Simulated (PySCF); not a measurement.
Isomers of C5H13N. The calculation used PBE0-D3(BJ)/def2-SVP geometry optimisation, gas phase (PySCF 2.14.0). One conformer each; no zero-point energy, no entropy. No frequencies were run at this level. Point groups hold within 0.08 Å.

**Question.** Order them by energy at this level, lowest first, and give relative energies in kcal/mol.
A. `[CH3:1][CH2:2][CH2:3][NH:4][CH2:5][CH3:6]` with C1–C2–C3–N4 61°, C2–C3–N4–C5 -178°, C3–N4–C5–C6 -179°
B. `[CH3:1][CH:2]([CH3:3])[CH2:4][CH2:5][NH2:6]` with C1–C2–C4–C5 173°, C2–C4–C5–N6 -173°, C4–C5–N6–H 180° and -63°
C. `[CH3:1][CH2:2][C@@H:3]([CH3:4])[CH2:5][NH2:6]` with C1–C2–C3–C4 167°, C2–C3–C5–N6 174°, C3–C5–N6–H 175° and -68°
D. `[CH3:1][NH:2][CH2:3][CH:4]([CH3:5])[CH3:6]` with C1–N2–C3–C4 -178°, N2–C3–C4–C5 -175° (N-methylisobutylamine)
E. `[CH3:1][CH2:2][NH:3][CH:4]([CH3:5])[CH3:6]` with C1–C2–N3–C4 -176°, C2–N3–C4–C5 168°
F. `[CH3:1][CH2:2][CH2:3][CH2:4][NH:5][CH3:6]` with C1–C2–C3–C4 179°, C2–C3–C4–N5 177°, C3–C4–N5–C6 180°
G. `[CH3:1][CH:2]([CH3:3])[N:4]([CH3:5])[CH3:6]` with C1–C2–N4–C5 -73°

**Answer.** C (0.0), B (0.3), E (1.8), A (2.9), D (3.7), F (5.3), G (8.8).

As drawn, the lowest has an N–H bond, which the highest lacks. Neighbours under 2.5 kcal/mol apart (CC[C@@H](C)CN and CC(C)CCN; CC(C)CCN and CCNC(C)C; CCNC(C)C and CCCNCC; CCCNCC and CNCC(C)C; others) can change places with a better method, another conformer or zero-point energy.

| SMILES | E (Eh) | E rel (kcal/mol) | dipole (D) | point group | A, B, C (MHz) |
| --- | --- | --- | --- | --- | --- |
| CC[C@@H](C)CN | -252.63296 | 0.0 | 1.36 | C1 | 4823, 2258, 1693 |
| CC(C)CCN | -252.63242 | 0.3 | 1.24 | C1 | 6788, 1729, 1487 |
| CCNC(C)C | -252.63009 | 1.8 | 0.81 | C1 | 6760, 1852, 1575 |
| CCCNCC | -252.62826 | 2.9 | 0.85 | C1 | 8374, 1498, 1374 |
| CNCC(C)C | -252.62708 | 3.7 | 0.92 | C1 | 6889, 1820, 1564 |
| CCCCNC | -252.62454 | 5.3 | 0.83 | – | 15812, 1182, 1142 |
| CC(C)N(C)C | -252.61898 | 8.8 | 0.46 | C1 | 4486, 2700, 2381 |

Run times: 7 timed runs behind this (PBE0-D3(BJ)/def2-SVP geometry optimisation; inputs of 19 atoms) took 18 to 68 s of wall time each (median 45 s), on one thread of various AMD EPYC, Arm Neoverse and Intel Xeon processors (where recorded). Some hosts were shared with other jobs, which can slow a run.
